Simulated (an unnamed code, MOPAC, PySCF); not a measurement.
Dimer: H2O (SMILES O) (first 3 atoms) with ClF (SMILES FCl); geometry from B3LYP-D3(BJ)/def2-TZVP, rigid monomers moved along the line of their centres of mass till O1···Cl5 is 3.43 Å.
(charge 0, multiplicity 1):
```xyz
5

O     -0.32912     0.46415     0.02711
H     -0.71489    -0.33334    -0.35451
H      0.54676     0.55023    -0.36768
F      0.54616    -0.71374     4.90945
Cl     0.24280    -0.30386     3.31915
```

Counterpoise-corrected where a basis set is named; no monomer relaxation. Rows marked so take none.

Cores are frozen in the correlated methods. CBS(a, b) extrapolates the correlation energy as X⁻³ and adds the Hartree–Fock energy of set b. Rows in 3-21G, 6-31G*, STO-3G carry no dispersion term and start afresh at each structure (6-31G* with six Cartesian d functions). MP2/6-31G* freezes PySCF's default core. The state that PM7 reach isn't checked; PM7 holds dispersion and hydrogen-bond terms.

Run with the unnamed code with Gaussian orbitals; MOPAC for PM7 (differences of heats of formation); PySCF for 3-21G rows, 6-31G* rows, STO-3G rows, the dispersion terms. Values without a source in brackets are computed.

Other levels give for the interaction energy: PBE/def2-TZVPPD -113.6; B3LYP/def2-TZVPPD -91.3; B3LYP-D3(BJ)/def2-TZVPPD -113.1; wB97M-V/def2-TZVPPD -109.2; MP2/CBS(aug-cc-pV(T+d)Z, aug-cc-pV(Q+d)Z) + ΔCCSD(T)/aug-cc-pV(T+d)Z -106.2 meV.

Common cheap choices:

```json
[
 {"level": "PM7", "interaction energy (meV)": "-66.1", "less -106.2 (MP2/CBS(aug-cc-pV(T+d)Z, aug-cc-pV(Q+d)Z) + ΔCCSD(T)/aug-cc-pV(T+d)Z)": "40.2"},
 {"level": "HF/STO-3G (no counterpoise)", "interaction energy (meV)": "-4.3", "less -106.2 (MP2/CBS(aug-cc-pV(T+d)Z, aug-cc-pV(Q+d)Z) + ΔCCSD(T)/aug-cc-pV(T+d)Z)": "101.9"},
 {"level": "HF/3-21G (no counterpoise)", "interaction energy (meV)": "-129.3", "less -106.2 (MP2/CBS(aug-cc-pV(T+d)Z, aug-cc-pV(Q+d)Z) + ΔCCSD(T)/aug-cc-pV(T+d)Z)": "-23.1"},
 {"level": "HF/6-31G*", "interaction energy (meV)": "-102.5", "less -106.2 (MP2/CBS(aug-cc-pV(T+d)Z, aug-cc-pV(Q+d)Z) + ΔCCSD(T)/aug-cc-pV(T+d)Z)": "3.7"},
 {"level": "HF/6-31G* (no counterpoise)", "interaction energy (meV)": "-128.5", "less -106.2 (MP2/CBS(aug-cc-pV(T+d)Z, aug-cc-pV(Q+d)Z) + ΔCCSD(T)/aug-cc-pV(T+d)Z)": "-22.2"},
 {"level": "BP86/6-31G* (no counterpoise)", "interaction energy (meV)": "-139.7", "less -106.2 (MP2/CBS(aug-cc-pV(T+d)Z, aug-cc-pV(Q+d)Z) + ΔCCSD(T)/aug-cc-pV(T+d)Z)": "-33.5"},
 {"level": "B3LYP/3-21G (no counterpoise)", "interaction energy (meV)": "-155.7", "less -106.2 (MP2/CBS(aug-cc-pV(T+d)Z, aug-cc-pV(Q+d)Z) + ΔCCSD(T)/aug-cc-pV(T+d)Z)": "-49.4"},
 {"level": "MP2/6-31G* (no counterpoise)", "interaction energy (meV)": "-145.8", "less -106.2 (MP2/CBS(aug-cc-pV(T+d)Z, aug-cc-pV(Q+d)Z) + ΔCCSD(T)/aug-cc-pV(T+d)Z)": "-39.6"}
]
```
